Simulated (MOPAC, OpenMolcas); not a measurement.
C2H3F2 (SMILES [CH2]C(F)F): the dipole moment, rung by rung

C2H3F2 has 7 atoms, charge 0, and is taken as a doublet. As SMILES, `[CH2]C(F)F`. The coordinates come from a PBE0-D4/def2-TZVP relaxation. This is one conformer, not always the lowest.

```
atom    x (Å)    y (Å)    z (Å)
   C  -0.4680   0.7431  -0.0251
   C   0.3488  -0.4831  -0.0095
   F   0.4999  -0.9444   1.2628
   F  -0.2458  -1.4664  -0.7389
   H  -1.0574   0.9780  -0.8997
   H  -0.3760   1.4517   0.7854
   H   1.3597  -0.3469  -0.4209
```

Each level gives the dipole moment (D). The values are calculated.

```json
{"level": "RM1", "kind": "semi-empirical", "program": "MOPAC", "value (D)": "2.26"}
{"level": "UHF/def2-SVPD", "kind": "Hartree–Fock", "program": "OpenMolcas", "value (D)": "2.55"}
{"level": "USVWN5/def2-SVPD", "kind": "LDA", "program": "OpenMolcas", "value (D)": "2.26"}
{"level": "U-revPBE/def2-SVPD", "kind": "GGA", "program": "OpenMolcas", "value (D)": "2.18"}
{"level": "UTPSS/def2-SVPD", "kind": "meta-GGA", "program": "OpenMolcas", "value (D)": "2.23"}
{"level": "UB3LYP/def2-SVPD", "kind": "global hybrid", "program": "OpenMolcas", "value (D)": "2.33"}
{"level": "UBHLYP/def2-SVPD", "kind": "global hybrid", "program": "OpenMolcas", "value (D)": "2.45"}
```

The values span 2.18 to 2.55 D. Magnitudes only.

Wall times with 7 atoms in the input: OpenMolcas (6 runs), 16 s to 1.7 min each on one thread of Arm Neoverse V2. The times give a sense of scale. The hosts were shared, so the times are rough.
